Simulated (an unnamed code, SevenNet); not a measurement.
# How the equilibrium volume per atom of Sb2S3 (Pnma, No. 62) moves with the method

No measured value is used here.

| level (code) | value (Å³/atom) |
|---|---|
| SevenNet-0 (SevenNet) | 26.97 |
| LDA (unnamed code) | 22.71 |
| PBE (unnamed code) | 26.58 |
| PBEsol (unnamed code) | 23.62 |
| PBE-D3(BJ) (unnamed code) | 23.49 |

SevenNet-0, LDA, PBE, PBEsol, PBE-D3(BJ): the relaxation could not lower the start's symmetry, so the cell can be a saddle point above a distorted one. The unnamed code's density-functional and Hartree–Fock values are scalar-relativistic unless marked +SOC, with PAW data made under PBE.

Machine-learned potentials (SevenNet-0) are trained on DFT data, which may include these solids.

The unnamed code is a program for electronic structure.
